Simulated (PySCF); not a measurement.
C₂HClN₂O.
Structure used (PBE0-D3(BJ)/def2-SVP), in Å, numbered top down from 1:
```
atom  x, y, z in Å
Cl1    1.799   -0.671    0.129
C2     0.153   -0.275    0.142
N3    -0.834   -1.214    0.104
C4    -1.889   -0.468    0.132
O5    -1.621    0.830    0.185
N6    -0.258    0.963    0.191
H7    -2.936   -0.768    0.118
```

Theory: MP2 and CCSD/aug-cc-pVDZ in PySCF, restricted Hartree–Fock reference, frozen core, non-relativistic, gas phase, PBE0-D3(BJ)/def2-SVP geometry.

E(HF) = -719.55389 Eh.

Problem. How large is the problem?

Solution. 151 basis functions and 52 electrons; 10 orbitals frozen, which leaves o = 16 correlated occupied and v = 125 virtual orbitals. That is o·v = 2000 singles and o·v(o·v + 1)/2 = 2001000 distinct closed-shell doubles amplitudes before symmetry; the costliest CCSD step grows as o²v⁴ = 6.2 × 10^10.

Problem. What are the MP2 and CCSD correlation energies?

Solution. MP2 -0.9373 Eh and CCSD -0.9533 Eh, which gives totals of -720.49114 and -720.50715 Eh. That is 0.811 eV for each correlated electron at CCSD (2503 kJ/mol in all, 0.132 % of the total energy); MP2 gives 98.3 % of the CCSD value.

Problem. What is the T1 diagnostic?

Solution. 0.0172, below the customary warning level of 0.02. It is the norm of the spatial-orbital singles amplitudes over the root of the number of correlated electrons, so the norm is 0.097.

Problem. How does correlation change the dipole moment?

Solution. HF gives 2.27 D and CCSD (unrelaxed density) 1.96 D, a change of -0.31 D; the two vectors are 6° apart.

Connected triples and the basis-set limit are missing.

The job also held the EOM ionisation roots. Time: 7.2 min; peak memory 2.5 GiB. Hardware: an Arm Neoverse V1 with one thread, no GPU, shared host with 32 logical CPUs at a one-minute load of 26.
